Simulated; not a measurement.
Born–Oppenheimer molecular dynamics of CH3BN (6 atoms, charge 0, multiplicity 2). It starts from a relaxed structure.

Theory: UKS PBE0-D4/STO-3G.

| Item | Value |
| --- | --- |
| ensemble | NVT, Nosé–Hoover chain |
| time step | 0.5 fs |
| steps asked | 209 |
| set temperature | 500 K |
| thermostat | time constant 100 fs, chain length 3 |
| temperature schedule | 52 steps to 500 K, then 156 steps to 10 K |
| seed | 673096 |

First frame:

```xyz
6
Properties=species:S:1:pos:R:3
C -0.312 0.376 -0.221
B 0.597 -0.677 0.439
N 1.373 -1.599 0.992
H -1.077 0.751 0.472
H 0.258 1.230 -0.610
H -0.839 -0.082 -1.072
```

Problem. What does the run give?

Solution. All steps were run.

- steps done: 209
- time covered: 104.5 fs
- mean temperature over the second half: 289 K
- spread of the potential energy over the second half: 8.2 meV per atom
- mean potential energy of the second half above the start: 24.1 meV per atom

The conserved energy stayed within 0.43 meV per atom of its start (net change 0.11 meV per atom), so the integration is sound. The schedule's set-point averaged 170 K over the second half and the system 289 K, so it lags behind the ramp. A run of 0.1 ps of so small a system gives no equilibrium averages. Limits of this set-up: minimal basis.

Problem. What happens to the structure?

Solution. The same pairs are bonded in the first frame and the last. Pairs count as bonded within 1.25 times the sum of covalent radii (0.12 Å more for H–H). Another seed would give other details.

Problem. How do temperature and energy run in time?

Solution. 
```json
{"time (fs)": "0", "T (K)": "500", "potential energy less start (eV)": "0.000", "conserved less start (meV/atom)": "0.00"}
{"time (fs)": "8.5", "T (K)": "339", "potential energy less start (eV)": "0.084", "conserved less start (meV/atom)": "0.17"}
{"time (fs)": "17", "T (K)": "157", "potential energy less start (eV)": "0.181", "conserved less start (meV/atom)": "0.34"}
{"time (fs)": "25.5", "T (K)": "179", "potential energy less start (eV)": "0.170", "conserved less start (meV/atom)": "0.11"}
{"time (fs)": "34", "T (K)": "191", "potential energy less start (eV)": "0.166", "conserved less start (meV/atom)": "0.14"}
{"time (fs)": "42.5", "T (K)": "203", "potential energy less start (eV)": "0.164", "conserved less start (meV/atom)": "0.24"}
{"time (fs)": "51", "T (K)": "341", "potential energy less start (eV)": "0.097", "conserved less start (meV/atom)": "0.14"}
{"time (fs)": "59.5", "T (K)": "340", "potential energy less start (eV)": "0.105", "conserved less start (meV/atom)": "0.19"}
{"time (fs)": "68", "T (K)": "344", "potential energy less start (eV)": "0.112", "conserved less start (meV/atom)": "0.30"}
{"time (fs)": "76.5", "T (K)": "387", "potential energy less start (eV)": "0.096", "conserved less start (meV/atom)": "0.09"}
{"time (fs)": "85", "T (K)": "304", "potential energy less start (eV)": "0.143", "conserved less start (meV/atom)": "0.12"}
{"time (fs)": "93.5", "T (K)": "104", "potential energy less start (eV)": "0.249", "conserved less start (meV/atom)": "0.36"}
{"time (fs)": "102", "T (K)": "122", "potential energy less start (eV)": "0.238", "conserved less start (meV/atom)": "0.36"}
```

Run time: 9.1 min on 1 thread of Arm Neoverse N1, on a shared host, peak memory 0.088 GiB.
